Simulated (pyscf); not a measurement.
## Bond scission: `[CH]=[NH]` [doublet] -> `[CH]#[N]` + `[H]` [doublet]

Gas phase, doublet surface, charge 0. Bonds broken: N2–H3. Bonds formed: none. Optimised with ωB97X-D3(BJ)/def2-SVP in PySCF. MP2 and CC: frozen core, UHF for open shells. ΔMP2 is the change of the MP2 total energy from the triple- to the quadruple-zeta basis.

Transition state (Å):

```xyz
4

C     -1.2487     0.0518    -0.3495
N     -0.6544    -0.4776     0.5050
H     -1.1359    -1.8510     1.0778
H     -1.9011     0.4130    -1.1332
```

One imaginary mode, 1296i cm⁻¹; descent along it reached the two sides named, in the forms told below.

```json
[
 {"bond": "N2–H3", "change": "breaks", "reactant side (Å)": "1.030", "saddle": "1.564", "product side": "3.9"}
]
```

Electronic energies relative to the reactant's lowest minimum found (kcal/mol):

```json
[
 {"level": "ωB97X-D3(BJ)/def2-TZVP", "barrier": "34.6", "reaction energy": "+25.2", "reverse barrier": "9.4"},
 {"level": "PBE/def2-TZVP", "barrier": "30.2", "reaction energy": "+27.3", "reverse barrier": "2.9"},
 {"level": "r²SCAN/def2-TZVP", "barrier": "30.9", "reaction energy": "+29.1", "reverse barrier": "1.8"},
 {"level": "B3LYP-D3(BJ)/def2-TZVP", "barrier": "31.7", "reaction energy": "+27.7", "reverse barrier": "4.0"},
 {"level": "PBE0-D3(BJ)/def2-TZVP", "barrier": "33.4", "reaction energy": "+28.1", "reverse barrier": "5.3"},
 {"level": "M06-2X/def2-TZVP", "barrier": "32.3", "reaction energy": "+22.7", "reverse barrier": "9.6"},
 {"level": "ωB97M-D3(BJ)/def2-TZVP", "barrier": "32.9", "reaction energy": "+23.8", "reverse barrier": "9.1"},
 {"level": "HF/def2-TZVP", "barrier": "34.4", "reaction energy": "+17.9", "reverse barrier": "16.5"},
 {"level": "MP2/def2-QZVPP", "barrier": "33.1", "reaction energy": "+12.6", "reverse barrier": "20.5"},
 {"level": "CCSD/def2-TZVPP", "barrier": "33.3", "reaction energy": "+22.6", "reverse barrier": "10.7"},
 {"level": "CCSD(T)/def2-TZVPP", "barrier": "32.1", "reaction energy": "+21.9", "reverse barrier": "10.3"},
 {"level": "CCSD(T)/def2-TZVPP + ΔMP2(QZVPP)", "barrier": "32.4", "reaction energy": "+22.5", "reverse barrier": "9.9"}
]
```

With CCSD(T)/def2-TZVPP + ΔMP2(QZVPP) energies and thermal terms (ideal gas, 1 atm, RRHO with modes under 100 cm⁻¹ raised to 100, one conformer, R ln 2 for chiral ones without a mode under 150 cm⁻¹), in kcal/mol:

```csv
T (K),ΔH‡,ΔG‡,ΔH,ΔG
298,27.0,26.6,+17.7,+11.5
600,27.4,26.1,+18.8,+4.7
900,27.5,25.4,+19.5,-2.5
1200,27.5,24.7,+20.1,-9.9
```

On the reactant side the descent ends in the planar cis form of •HC=NH (no frequency run), 4.8 kcal/mol over the trans form, which is the lowest minimum found, and 29.8 kcal/mol under the saddle at ωB97X-D3(BJ)/def2-TZVP. This saddle turned up in a search for another step; its sides and bond changes are read from the two ends of the descent. •HC=NH lies 8.1 kcal/mol over its isomer H₂C=N• (electronic energy, ωB97M-D3(BJ)/def2-TZVP). One saddle was located; it need not be the lowest between these sides. The CCSD(T) − MP2 part came from the unnamed code, without density fitting, on the same reference. A UHF reference is spin-contaminated (<S²> up to 0.91), which harms MP2 most.
